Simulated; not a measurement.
Born–Oppenheimer molecular dynamics of BFH3N (6 atoms, charge 0, multiplicity 1). It goes on from the last frame of an earlier run, with new velocities.

Method: RKS LDA/def2-mTZVP.

- ensemble: NVT, Nosé–Hoover chain
- time step: 2.5 fs
- steps asked: 40
- set temperature: 200 K
- thermostat: time constant 100 fs, chain length 3 (defaults)
- seed: 22749

First frame:

```xyz
6
Properties=species:S:1:pos:R:3
B 0.565 0.154 0.116
F -0.064 -0.937 0.695
N 1.927 -0.001 -0.249
H 2.256 -1.060 -0.075
H 2.558 0.670 -0.735
H 0.115 1.212 0.200
```

Q: What does the run give?

A: The run went to its last step.

* steps done: 40
* time covered: 100 fs
* mean temperature over the second half: 1828 K
* spread of the potential energy over the second half: 11.3 meV per atom
* mean potential energy of the second half above the start: 1128.0 meV per atom

The conserved energy changed by up to 6200 meV per atom, so the integration failed: the time step of 2.5 fs is too long for the fastest motions that this run met, and the later frames carry no physical meaning.

Q: What happens to the structure?

A: Parted: N3–H4 1.12 → 15.15 Å. It ends as BFH2N + H. Pairs count as bonded within 1.25 times the sum of covalent radii (0.12 Å more for H–H). This is one draw of velocities; another would differ in detail.

Q: How do temperature and energy run in time?

A: 
```tsv
time (fs)	T (K)	potential energy less start (eV)	conserved less start (meV/atom)
0.0	200	0.000	0.00
7.5	688	0.108	60.23
15.0	472	-0.267	-19.97
22.5	509	0.254	71.16
30.0	2058	0.047	176.21
37.5	34643	6.847	6158.89
45.0	13081	6.893	6124.26
52.5	5829	6.888	6118.26
60.0	2864	6.836	6117.22
67.5	1673	6.728	6116.74
75.0	980	6.709	6116.77
82.5	543	6.750	6116.99
90.0	396	6.722	6116.79
97.5	295	6.703	6116.62
```

The run took 27 s on 2 threads of Arm Neoverse N1 (shared host), peak memory 0.1 GiB.
